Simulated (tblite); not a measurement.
# IPEA1-xTB run of C3H4ClO− (SMILES C/C=C(/[O-])Cl)

Aim: the energy change on altering one bond length of C3H4ClO− at IPEA1-xTB, from 2 runs. The job is set up through a Python script.

Program for the calculation: tblite 0.8.0.

8 further runs of the same task are left out: 8 set aside as unsound or not needed.

### Step 1. The structure to begin with

C3H4ClO−: 9 atoms, total charge -1, spin state singlet. SMILES: `C/C=C(/[O-])Cl`. The shape is that of a GFN2-xTB optimisation.

Bond lengths: C1–C2 1.500 Å, C2–C3 1.333 Å, C3–O4 1.213 Å, C3–Cl5 1.983 Å, C1–H6 1.092 Å, C1–H7 1.094 Å, C1–H8 1.094 Å, C2–H9 1.084 Å. Some angles: C1–C2–C3 127.8°, C2–C3–O4 138.8°, C2–C3–Cl5 109.2°, O4–C3–Cl5 112.0°, C1–C2–H9 117.3°, C3–C2–H9 114.9°, C2–C1–H6 109.9°, C2–C1–H7 111.7°, C2–C1–H8 111.7°, H6–C1–H7 108.2°.

### Step 2. Energy and forces at IPEA1-xTB

File script.py:

```python
# IPEA1-xTB energy and gradient
import json
import numpy as np
from tblite.interface import Calculator

symbols = ["C", "C", "C", "O", "Cl", "H", "H", "H", "H"]
numbers = np.array([6, 6, 6, 8, 17, 1, 1, 1, 1])
positions = np.array([  # bohr
    [-1.430768, -1.540637, -0.440986],
    [0.475946, -0.132262, 1.113143],
    [1.761111, 1.939161, 0.477685],
    [3.329074, 3.344022, 1.385850],
    [0.775827, 2.987789, -2.982706],
    [-2.158143, -3.147830, 0.628712],
    [-0.609890, -2.252365, -2.198961],
    [-3.026944, -0.338091, -0.966576],
    [0.883787, -0.859788, 2.983840],
])

tb = Calculator("IPEA1-xTB", numbers, positions, charge=-1, uhf=0)
tb.set("verbosity", 0)
tb.set("accuracy", 0.1)
tb.add("spin-polarization", 1.0)
res = tb.singlepoint()

print(f"total energy: {res.get('energy'):.8f} Eh")
eps = np.atleast_2d(res.get("orbital-energies")) * 27.211386
occ = np.atleast_2d(res.get("orbital-occupations"))
filled = occ.sum(axis=0) if eps.shape[0] == 1 else occ[0]
homo = np.nonzero(filled > 0.5)[0].max()
print("  MO   occupation   energy/eV")
for i in range(max(0, homo - 4), min(eps.shape[1], homo + 5)):
    print(f"{i + 1:4d} {filled[i]:10.4f} {eps[0, i]:12.4f}")
mu = res.get("dipole") * 2.541746
print(f"dipole: {np.linalg.norm(mu):.4f} D, components " + " ".join(f"{c:.4f}" for c in mu))
q = res.get("charges")
g = res.get("gradient")
print("atom     charge      dE/dx        dE/dy        dE/dz   (Eh/bohr)")
for i, s in enumerate(symbols):
    print(f"{s:<2}{i + 1:<3} {q[i]:9.4f} {g[i, 0]:12.7f} {g[i, 1]:12.7f} {g[i, 2]:12.7f}")
print(f"gradient norm {np.linalg.norm(g):.6f} Eh/bohr")
out = {k: np.asarray(res.get(k)).tolist() for k in ("energy", "gradient", "charges", "dipole", "orbital-energies", "orbital-occupations")}
out.update(symbols=symbols, positions=(positions * 0.529177210903).tolist())
json.dump(out, open("results.json", "w"))
```

The run is started by

```sh
$ python script.py
```

What it wrote:

```text
total energy: -18.80335927 Eh
  MO   occupation   energy/eV
  11     1.0000      -9.6866
  12     1.0000      -9.0434
  13     1.0000      -8.9659
  14     1.0000      -7.9235
  15     1.0000      -5.5556
  16     0.0000      -2.1968
  17     0.0000      -0.9937
  18     0.0000       0.4128
  19     0.0000       0.6506
dipole: 9.1303 D, components -4.2808 -7.4892 2.9915
atom     charge      dE/dx        dE/dy        dE/dz   (Eh/bohr)
C 1     -0.0569   -0.0046944   -0.0046632   -0.0021612
C 2     -0.1259    0.0021414   -0.0021534    0.0072600
C 3      0.1489   -0.0200098   -0.0024266   -0.0349072
O 4     -0.3904    0.0129178    0.0069164    0.0145081
Cl5     -0.5660    0.0037648   -0.0048577    0.0145565
H 6     -0.0101    0.0016986    0.0023261   -0.0002366
H 7      0.0015   -0.0001863    0.0030420    0.0024789
H 8      0.0018    0.0038476   -0.0001425    0.0003731
H 9     -0.0030    0.0005204    0.0019588   -0.0018714
gradient norm 0.049562 Eh/bohr
```

Wall time 0.39 s (1 thread of Intel Xeon at 2.50GHz (Skylake/Cascade Lake), shared host).

### Step 3. The distorted shape at the same level

File start.xyz:

```xyz
9
start geometry
C     -0.881598    -0.926790    -0.305452
C      0.127392    -0.181510     0.516958
C      0.807472     0.914640     0.180688
O      1.761670     1.769580     0.733360
Cl     0.286082     1.469550    -1.650472
H     -1.266508    -1.777280     0.260608
H     -0.447208    -1.303420    -1.235732
H     -1.726258    -0.290430    -0.583582
H      0.343212    -0.566500     1.506888
```

File run.py:

```python
import json
import numpy as np
from tblite.interface import Calculator
from tblite.interface import symbols_to_numbers

symbols = list(map(str, np.loadtxt("start.xyz", skiprows=2, usecols=0, dtype=str, ndmin=1)))
numbers = np.array(symbols_to_numbers(symbols))
positions = np.loadtxt("start.xyz", skiprows=2, usecols=(1, 2, 3), ndmin=2) / 0.52917721

tb = Calculator("IPEA1-xTB", numbers, positions, charge=-1, uhf=0)
tb.set("verbosity", 0)
tb.set("accuracy", 0.1)
tb.add("spin-polarization", 1.0)
sp = tb.singlepoint()

print(f"Energy: {sp.get('energy'):.8f} Eh")
eps = np.atleast_2d(sp.get("orbital-energies")) * 27.211386
occ = np.atleast_2d(sp.get("orbital-occupations"))
filled = occ.sum(axis=0) if eps.shape[0] == 1 else occ[0]
homo = np.nonzero(filled > 0.5)[0].max()
print(f"HOMO {eps[0, homo]:.4f} eV")
if homo + 1 < eps.shape[1]:
    print(f"LUMO {eps[0, homo + 1]:.4f} eV, gap {eps[0, homo + 1] - eps[0, homo]:.4f} eV")
mu = sp.get("dipole") * 2.541746
print(f"|mu|: {np.linalg.norm(mu):.4f} D, components " + " ".join(f"{c:.4f}" for c in mu))
q = sp.get("charges")
g = sp.get("gradient")
print("atom     charge      dE/dx        dE/dy        dE/dz   (Eh/bohr)")
for i, s in enumerate(symbols):
    print(f"{s:<2}{i + 1:<3} {q[i]:9.4f} {g[i, 0]:12.7f} {g[i, 1]:12.7f} {g[i, 2]:12.7f}")
print(f"gradient norm {np.linalg.norm(g):.6f} Eh/bohr")
out = {k: np.asarray(sp.get(k)).tolist() for k in ("energy", "gradient", "charges", "dipole", "orbital-energies", "orbital-occupations")}
out.update(symbols=symbols, positions=(positions * 0.529177210903).tolist())
json.dump(out, open("results.json", "w"))
```

The run is started by

```sh
$ python run.py
```

What it wrote:

```text
Energy: -18.76015938 Eh
HOMO -5.7835 eV
LUMO -2.4271 eV, gap 3.3564 eV
|mu|: 9.7660 D, components -4.9980 -8.0317 2.4263
atom     charge      dE/dx        dE/dy        dE/dz   (Eh/bohr)
C 1     -0.0541   -0.0046137   -0.0048021   -0.0018370
C 2     -0.0921   -0.0116997   -0.0159973    0.0015173
C 3      0.1103   -0.1174015   -0.1037670   -0.0702467
O 4     -0.4712    0.1344024    0.1195760    0.0791390
Cl5     -0.5090   -0.0047532   -0.0011191   -0.0073876
H 6     -0.0042    0.0011978    0.0017708   -0.0003536
H 7      0.0071   -0.0006161    0.0019424    0.0013120
H 8      0.0073    0.0023528   -0.0003717   -0.0002145
H 9      0.0058    0.0011311    0.0027682   -0.0019288
gradient norm 0.262032 Eh/bohr
```

Run time: 0.37 s. Hardware: 1 thread of Intel Xeon at 2.50GHz (Skylake/Cascade Lake), shared host.

### Step 4. What came out

At IPEA1-xTB:

| quantity | value |
| --- | --- |
| first shape: total energy | -18.80336 Eh |
| first shape: HOMO energy | -5.56 eV |
| first shape: LUMO energy | -2.20 eV |
| first shape: HOMO–LUMO gap | 3.36 eV |
| first shape: largest force on an atom | 2.073 eV/Å |
| distorted shape: total energy | -18.76016 Eh |
| distorted shape: HOMO energy | -5.78 eV |
| distorted shape: LUMO energy | -2.43 eV |
| distorted shape: HOMO–LUMO gap | 3.36 eV |
| distorted shape: largest force on an atom | 10.106 eV/Å |
| energy change with the C3–O4 bond stretched from 1.213 to 1.395 Å | 1.176 eV |

What this shows: With the C3–O4 bond stretched from 1.213 to 1.395 Å the energy rises by 1.18 eV (27 kcal/mol). The first shape isn't relaxed at this level, so the change isn't measured from a minimum. The largest force (first shape) is 2.07 eV/Å: the shape isn't a stationary point for this species at this level. Mulliken charges (first shape) run from -0.57 on Cl5 to +0.15 on C3.
